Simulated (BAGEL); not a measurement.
**[CF3]− (SMILES F[C-](F)F) at 3 levels**

Wanted: a comparison of 3 runs (HF/6-31G*, HF/cc-pVTZ, FCI/STO-3G) of [CF3]−. 

The calculation is run with BAGEL 1.2.2.

**1. The structure to begin with**

The species is [CF3]− (4 atoms), meant as a singlet with charge -1. SMILES: `F[C-](F)F`. The C2–F3 distance was set to 1.633 Å, away from the relaxed value.

Bond lengths: F1–C2 1.420 Å, C2–F4 1.420 Å. Angles: F1–C2–F4 100.0°. A long bond or contact: C2–F3 1.633 Å.

**2. The energy at HF/6-31G(d) (density fitting with qzvpp-jkfit, spherical functions) (run 1)**

hf.json reads:

```json
{ "bagel" : [

{
  "title" : "molecule",
  "basis" : "6-31gs.json",
  "df_basis" : "qzvpp-jkfit",
  "angstrom" : true,
  "geometry" : [
    { "atom" : "F", "xyz" : [      -1.332641,       0.178892,       0.215614 ] },
    { "atom" : "C", "xyz" : [      -0.177241,       0.039592,      -0.597786 ] },
    { "atom" : "F", "xyz" : [       0.670200,      -1.034400,       0.293700 ] },
    { "atom" : "F", "xyz" : [       0.508159,       1.236192,      -0.260486 ] }
  ]
},

{
  "title" : "hf",
  "charge" : -1
},

{
  "title" : "print",
  "file" : "orbitals.molden",
  "orbitals" : true
}

]}
```

The basis set 6-31G* is read from a file made from the Basis Set Exchange's data (not shown).

Run with:

```console
BAGEL_NUM_THREADS=1 BAGEL hf.json > hf.out
```

The program printed:

```text
* using 1 threads per process

  ===============================================================
  ===============================================================

  *** Geometry ***

  { "atom" : "F", "xyz" : [     -2.518327,      0.338057,      0.407451 ] },
  { "atom" : "C", "xyz" : [     -0.334937,      0.074818,     -1.129652 ] },
  { "atom" : "F", "xyz" : [      1.266494,     -1.954733,      0.555013 ] },
  { "atom" : "F", "xyz" : [      0.960281,      2.336064,     -0.492247 ] },

  Number of auxiliary basis functions:      306

  Since a DF basis is specified, we compute 2- and 3-index integrals:
    o Being stored without compression. Storage requirement is 0.008 GB

  Number of basis functions:       56
  Number of electrons      :       33

    * METHOD: MOLECULE                             0.06

  *** RHF ***

  === Nuclear Repulsion ===
   114.0461927787

      * DIIS with orbital gradients will be used.

  === RHF iteration (6-31gs.json) ===
      0       -335.79439819          0.03356329           0.01
      1       -335.96784595          0.02436526           0.01
      2       -336.09335662          0.00225361           0.01
      3       -336.09722067          0.00087008           0.01
      4       -336.09785116          0.00030355           0.01
      5       -336.09793918          0.00013079           0.01
      6       -336.09794974          0.00003858           0.01
      7       -336.09795103          0.00001164           0.01
      8       -336.09795115          0.00000400           0.01
      9       -336.09795117          0.00000115           0.01
     10       -336.09795117          0.00000048           0.01
     11       -336.09795117          0.00000013           0.01
     12       -336.09795117          0.00000005           0.01
     13       -336.09795117          0.00000002           0.01
     14       -336.09795117          0.00000001           0.01
    * SCF iteration converged.

    * Permanent dipole moment:
           (    0.226490,    -0.466862,    -0.159411) a.u.

    * METHOD: HF                                   0.22

    * METHOD: PRINT                                0.01

  ===============================================================
```

Wall time 0.42 s (1 thread of Arm Neoverse V2, shared host).

**3. A single-point energy at HF/cc-pVTZ (density fitting with qzvpp-jkfit) (run 2)**

hf.json: that of step 2 with these lines changed.

```diff
@@ -4,5 +4,5 @@
   "title" : "molecule",
-  "basis" : "6-31gs.json",
+  "basis" : "cc-pvtz.json",
   "df_basis" : "qzvpp-jkfit",
-  "angstrom" : true,
+  "angstrom" : "true",
   "geometry" : [
@@ -23,3 +23,3 @@
   "file" : "orbitals.molden",
-  "orbitals" : true
+  "orbitals" : "true"
 }
```

The basis set cc-pVTZ is read from a file made from the Basis Set Exchange's data (not shown).

Run with:

```console
BAGEL_NUM_THREADS=1 BAGEL hf.json > hf.out
```

The program printed:

```text
* using 1 threads per process

  ===============================================================
  ===============================================================

  *** Geometry ***

  { "atom" : "F", "xyz" : [     -2.518327,      0.338057,      0.407451 ] },
  { "atom" : "C", "xyz" : [     -0.334937,      0.074818,     -1.129652 ] },
  { "atom" : "F", "xyz" : [      1.266494,     -1.954733,      0.555013 ] },
  { "atom" : "F", "xyz" : [      0.960281,      2.336064,     -0.492247 ] },

  Number of auxiliary basis functions:      306

  Since a DF basis is specified, we compute 2- and 3-index integrals:
    o Being stored without compression. Storage requirement is 0.035 GB

  Number of basis functions:      120
  Number of electrons      :       33

    * METHOD: MOLECULE                             0.11

  *** RHF ***

  === Nuclear Repulsion ===
   114.0461927787

      * DIIS with orbital gradients will be used.

  === RHF iteration (cc-pvtz.json) ===
      0       -335.76758844          0.02349365           0.03
      1       -336.00401932          0.01952037           0.04
      2       -336.23929810          0.00189828           0.04
      3       -336.24496012          0.00080131           0.04
      4       -336.24610069          0.00028735           0.04
      5       -336.24630458          0.00013406           0.04
      6       -336.24633436          0.00004091           0.04
      7       -336.24633808          0.00001102           0.04
      8       -336.24633837          0.00000438           0.04
      9       -336.24633842          0.00000077           0.04
     10       -336.24633842          0.00000032           0.04
     11       -336.24633842          0.00000012           0.04
     12       -336.24633842          0.00000004           0.04
     13       -336.24633842          0.00000001           0.04
     14       -336.24633842          0.00000001           0.04
    * SCF iteration converged.

    * Permanent dipole moment:
           (    0.235791,    -0.498636,    -0.193951) a.u.

    * METHOD: HF                                   0.63

    * METHOD: PRINT                                0.03

  ===============================================================
```

Wall time 0.9 s (1 thread of Arm Neoverse V2, shared host); peak memory 0.1 GiB.

**4. The energy at FCI/STO-3G (density fitting with qzvpp-jkfit) (run 3)**

calc.json reads:

```json
{ "bagel" : [

{
  "title" : "molecule",
  "basis" : "sto-3g",
  "df_basis" : "qzvpp-jkfit",
  "angstrom" : true,
  "geometry" : [
    { "atom" : "F", "xyz" : [   -1.332641,    0.178892,    0.215614 ] },
    { "atom" : "C", "xyz" : [   -0.177241,    0.039592,   -0.597786 ] },
    { "atom" : "F", "xyz" : [    0.670200,   -1.034400,    0.293700 ] },
    { "atom" : "F", "xyz" : [    0.508159,    1.236192,   -0.260486 ] }
  ]
},
{ "title" : "hf", "charge" : -1 },
{ "title" : "fci", "nstate" : 1, "charge" : -1, "ncore" : 4 }

]}
```

Run with:

```console
BAGEL_NUM_THREADS=1 BAGEL calc.json > calc.out
```

The program printed:

```text
* using 1 threads per process

  ===============================================================
  ===============================================================

  *** Geometry ***

  { "atom" : "F", "xyz" : [     -2.518327,      0.338057,      0.407451 ] },
  { "atom" : "C", "xyz" : [     -0.334937,      0.074818,     -1.129652 ] },
  { "atom" : "F", "xyz" : [      1.266494,     -1.954733,      0.555013 ] },
  { "atom" : "F", "xyz" : [      0.960281,      2.336064,     -0.492247 ] },

  Number of auxiliary basis functions:      306

  Since a DF basis is specified, we compute 2- and 3-index integrals:
    o Being stored without compression. Storage requirement is 0.001 GB

  Number of basis functions:       20
  Number of electrons      :       33

    * METHOD: MOLECULE                             0.05

  *** RHF ***

  === Nuclear Repulsion ===
   114.0461927787

      * DIIS with orbital gradients will be used.

  === RHF iteration (sto-3g) ===
      0       -331.15204680          0.03138869           0.00
      1       -331.27804190          0.00964865           0.00
      2       -331.28851509          0.00224022           0.00
      3       -331.29050236          0.00030979           0.00
      4       -331.29053132          0.00007752           0.00
      5       -331.29053328          0.00001795           0.00
      6       -331.29053339          0.00000524           0.00
      7       -331.29053340          0.00000093           0.00
      8       -331.29053340          0.00000026           0.00
      9       -331.29053340          0.00000008           0.00
     10       -331.29053340          0.00000002           0.00
     11       -331.29053340          0.00000000           0.00
    * SCF iteration converged.

    * Permanent dipole moment:
           (    0.087910,    -0.335432,    -0.404118) a.u.

    * METHOD: HF                                   0.07

  ---------------------------
        FCI calculation
  ---------------------------

  Performs exactly the same way as Knowles & Handy 1984 CPL

  o alpha-beta strings
      length:          1120
  o size of the space
      determinant space:  313600
      spin-adapted space: 95200

  o single displacement lists (alpha)
      length:         29120
  o single displacement lists (beta)
      length:         29120

     guess   0:   closed 1111111111111...     open ................

  === FCI iteration ===

      0  0      -331.29053340     7.83e-04      0.75
      1  0      -331.39148957     3.43e-04      0.73
      2  0      -331.40426451     1.53e-04      0.72
      3  0      -331.40638124     7.30e-05      0.74
      4  0      -331.40677286     3.16e-05      0.72
      5  0      -331.40684403     1.54e-05      0.74
      6  0      -331.40686125     6.79e-06      0.75
      7  0      -331.40686487     2.90e-06      0.73
      8  0      -331.40686554     1.23e-06      0.74
      9  0      -331.40686566     5.24e-07      0.76
     10  0      -331.40686568     2.14e-07      0.73
     11  0      -331.40686569     8.26e-08      0.76
     12  0      -331.40686569     3.75e-08      0.77
     13  0      -331.40686569     1.70e-08      0.74
     14  0      -331.40686569     7.33e-09      0.77
     15  0      -331.40686569     3.25e-09      0.76
     16  0      -331.40686569     1.65e-09      0.74
     17  0      -331.40686569     7.42e-10      0.75
     18  0      -331.40686569     3.51e-10      0.74
     19  0      -331.40686569     1.55e-10      0.75
    ** throwing out 1 trial vectors **
     20  0 *    -331.40686569     6.90e-11      0.73

     * ci vector, state   0, <S^2> = 0.0000
       2222222222222...     0.9579302889
       222222222222.2..    -0.0848756786
       22222222222.22..    -0.0644755177
       222222222222..2.    -0.0510890747
       22222222222ba2..    -0.0508697465
       22222222222ab2..    -0.0508697465
       2222.22222222.2.    -0.0506917010

    * METHOD: FCI                                 15.77

  ===============================================================
```

It took 16 s on 1 thread of Arm Neoverse V2, shared host; peak memory 0.79 GiB.

**5. All runs side by side**

```tsv
run	level	number of roots	frozen core orbitals	energy (Eh)	HOMO energy (eV)	LUMO energy (eV)	HOMO–LUMO gap (eV)	wall time
1	HF/6-31G* (density fitting with qzvpp-jkfit, spherical functions)	–	–	-336.097951	-3.68	14.12	17.81	0.42 s
2	HF/cc-pVTZ (density fitting with qzvpp-jkfit)	–	–	-336.246338	-4.28	12.70	16.98	0.9 s
3	FCI/STO-3G (density fitting with qzvpp-jkfit)	1	4	-331.406866	–	–	–	16 s
```

**6. Summary of results**

| quantity | value |
| --- | --- |
| run 3: total energy | -331.40687 Eh |

What this shows: In run 3 the basis is minimal, so the values are rough. All runs together took 18 s, the longest 16 s.
